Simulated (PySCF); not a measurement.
Numbering as in the mapped SMILES `[CH3:1][CH:2]([CH3:3])[N+:4](=[O:5])[O-:6]`. Hydrogens are named by the atom that carries them.

Geometry: PBE0-D3(BJ)/def2-TZVP; GIAO shifts from PySCF 2.14, gas phase, non-relativistic, averaged over equivalent atoms.

At PBE0/pcSseg-2 (314 basis functions, 51 s wall time on 1 thread of an Intel Xeon Platinum 8488C, shared host):
```csv
atoms,δ (ppm)
C2,84.6
C1/C3,23.3
N4,439.2
O5/O6,653.3
H(C2),4.62
H(C1)/H(C3),1.42
```

Scale: TMS for $^{13}$C (σ = 186.03 ppm), $^{1}$H (σ = 31.52 ppm); $^{15}$N (σ = 263.78 ppm) against NH3; H2O for $^{17}$O (σ = 329.54 ppm) (reference shieldings calculated alike).

Problem. Predict the values at KT3/pcSseg-2 on the same geometry.

Solution. 
| atoms | δ at KT3/pcSseg-2 | change |
| --- | --- | --- |
| C2 | 82.7 | -1.9 |
| C1/C3 | 23.8 | +0.5 |
| N4 | 400.3 | -38.9 |
| O5/O6 | 606.0 | -47.3 |
| H(C2) | 4.62 | +0.00 |
| H(C1)/H(C3) | 1.43 | +0.01 |

Shifts are taken against calculated references (same method and geometry level): $^{13}$C (183.24 ppm) and $^{1}$H (31.63 ppm) against TMS; NH3 for $^{15}$N (261.05 ppm); $^{17}$O (325.30 ppm) vs H2O.

The largest change is at O5/O6 (oxygen bonded to N). Cost: 314 basis functions, 61 s wall time on 1 thread of an Intel Xeon Platinum 8488C, shared host.

Unscaled 17O shifts of doubly bonded oxygen tend to come out too high, by tens of ppm or more. Experimental scales use liquid or dissolved standards, which lie at an offset from isolated NH3 (liquid NH3: subtract about 20 ppm) and H2O (liquid H2O: subtract about 36 ppm). Unscaled 15N shifts of sp2 nitrogen come out 20 to 40 ppm too high even then.
